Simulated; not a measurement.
# Worked example: correlation energy of [OH···H···F], doublet

Geometry: a point of a hydrogen-transfer path between rigid fragments, not a stationary point.

```xyz
4

O    -1.2340   -0.0252    0.0000
H    -1.4834    0.9013    0.0000
H    -0.1320   -0.0252    0.0000
F     1.1250   -0.0252    0.0000
```

Basis cc-pVDZ. Correlated methods freeze the noble-gas cores, which leaves 15 electrons in 36 orbitals. R marks a restricted (for open shells ROHF) determinant, U an unrestricted one.

Full CI isn't at hand for all of this; UCCSDT(Q) serves as the reference, and is uncertain by about the last step of the cluster series.

Runs differ by some tens of microhartree through their thresholds and, for an open shell, their frozen cores, so steps under 0.03 kcal/mol mean nothing.

```
    level  total energy (hartree)
      UHF             -175.354731
     UMP2             -175.719106
    UCCSD             -175.743632
 UCCSD(T)             -175.750040
   UCCSDT             -175.750563
UCCSDT(Q)             -175.751565
```

**Question.** What is the correlation energy at UCCSDT(Q), and what share of it do UMP2 and UCCSD(T) recover?

**Answer.** E(corr) = -175.751565 − (-175.354731) = -0.396834 hartree = -10.798 eV. UMP2: -0.364375 / -0.396834 = 91.82 %. UCCSD(T): -0.395309 / -0.396834 = 99.62 %.

**Question.** By how many kcal/mol does UCCSD(T) miss UCCSDT(Q) (1 hartree = 627.509 kcal/mol), and which steps make up the rest?

**Answer.** -175.750040 − (-175.751565) = 0.001525 hartree = 0.96 kcal/mol. Steps: UCCSDT − UCCSD(T) = -0.33, UCCSDT(Q) − UCCSDT = -0.63 kcal/mol. Differences between like states or geometries often cancel part of this.

Run times: 20 timed runs behind this (inputs of 4 atoms) took 0.66 to 57 s of wall time each (median 5.8 s), on one thread of Arm Neoverse V1. For example: CCSD(T)/cc-pVDZ (2 runs), 8.5 to 9.5 s each; CCSDT(Q)/cc-pVDZ (2 runs), 47 to 57 s each. Launch command: `dft run in.yaml --threads 1 --pin off --events-out ev --progress --plain --max-ram 2393MiB`. The times give a sense of scale, and aren't a controlled comparison. The hosts were shared with other jobs. The program was a development build.
